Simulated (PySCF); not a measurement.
Computed XPS line lists of a few unrelated compounds.

Method: PySCF, delta-SCF UKS SCAN, pcX-2 on the ionised atom, pcseg-1 elsewhere, spin-free X2C. Geometries: PBE0-D3(BJ)/def2-SVP; isolated species, one conformer each.

Line lists (1s up to Mg, 2p3/2 beyond; areas count atoms within a level, one atom standing for each set equivalent by bonding):
1. C 1s: 290.58 (area 1), 291.07 (area 1) eV; F 1s: 692.10 eV; Si 2p3/2: 107.89 eV
2. C 1s: 289.55 (area 1), 291.52 (area 1), 291.91 (area 1), 292.19 (area 2) eV; N 1s: 405.93 eV; O 1s: 536.08 eV
3. C 1s: 290.68 eV

Structures:
A. `C1CC1`
B. `CN(C)/C=C/C=O`
C. `F[SiH2]C=C`

Problem. Match each list to its structure.

Solution. 
- 1 = C: no other candidate has this set of levels. C 1s: 290.58 alkene CH carbon, 291.07 terminal =CH2 carbon; F 1s: 692.10 silicon-bound fluorine; Si 2p3/2: 107.89 fluorine-bound silicon.
- 2 = B: no other candidate has this set of levels. C 1s: 289.55 alkene CH carbon, 291.52 vinylic carbon bearing nitrogen, 291.91 aldehyde carbon, 292.19 N-methyl carbon (×2); N 1s: 405.93 enamine nitrogen; O 1s: 536.08 aldehyde oxygen.
- 3 = A: no other candidate has this set of levels. C 1s: 290.68 three-membered-ring carbon (×3).

Spin–orbit coupling isn't in the SCF: each 2p doublet comes from a relaxed spin-free hole plus a matrix of the shell (mean-field spin–orbit coupling and the ground-state 2p splitting), with 2p3/2 averaged over its two sublevels. 2 of these hole states are spin-contaminated (⟨S²⟩ up to 0.94, against 0.75; counted from 0.85) and less certain.

Time and hardware: 3 timed runs behind this (inputs of 9 to 16 atoms) needed 2.6 to 91 s of wall time each, on one thread of AMD EPYC 9R45 or Arm Neoverse V1 (where recorded). Some hosts were shared with other jobs, which can slow a run.
